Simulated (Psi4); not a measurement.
CHO, charge -1, singlet, at the geometry of the source list (a gas-phase anion, which may not be bound at this level); CCSD/def2-SVP (Psi4).

A correct input:

Input for Psi4:
```
memory 2 GB

molecule mol {
-1 1
  O     0.000000    0.311463    1.009260
  C     0.000000    0.311463   -0.210855
  H     0.000000   -0.622927   -0.798405
}

set basis def2-svp
set reference rhf

energy('ccsd')
print_variables()
```

It converges to -113.42480 Eh.

Edit:
```diff
 -1 1
-  O     0.000000    0.311463    1.009260
-  C     0.000000    0.311463   -0.210855
-  H     0.000000   -0.622927   -0.798405
+O     0.00000000    0.31146300    1.00926000
+C     0,00000000    0.31146300   -0.21085500
+H     0.00000000   -0.62292700   -0.79840500
 }
```

Problem. What happens when this is run?

Solution. A coordinate of atom 2 has a decimal comma. The program stops before any SCF cycle: `qcelemental.exceptions.MoleculeFormatError: Unprocessable Molecule remnants under [psi4, xyz, xyz+, psi4+]:`.

Edit:
```diff
 -1 1
-  O     0.000000    0.311463    1.009260
-  C     0.000000    0.311463   -0.210855
-  H     0.000000   -0.622927   -0.798405
+O     0.00000000    0.31146300    1.00926000
+C     0.00000000    0.31146300   -0.21085500
+C     0.00000000    0.31146300   -0.21085500
+H     0.00000000   -0.62292700   -0.79840500
 }
```

Problem. Predict the outcome of the edited job.

Solution. The line of atom 2 was pasted twice. The program stops before any SCF cycle: `qcelemental.exceptions.ValidationError: Following atoms are too close: [(1, np.int64(2), np.float64(0.0))]`.

Edit:
```diff
 set reference rhf
+set e_conv df
```

Problem. Predict the outcome of the edited job.

Solution. An option was typed that Psi4 doesn't have. The program stops before any SCF cycle: `Fatal Error: E_CONV is not a valid option.`.

Edit:
```diff
 molecule mol {
--1 1
+-1 3
 set basis def2-svp
-set reference rhf
+set reference uhf
```

Problem. What happens when this is run?

Solution. The multiplicity was typed as 3. The run ends without an error, but with the wrong result: -113.38787 Eh against -113.42480 Eh for the correct input (23.17 kcal/mol).
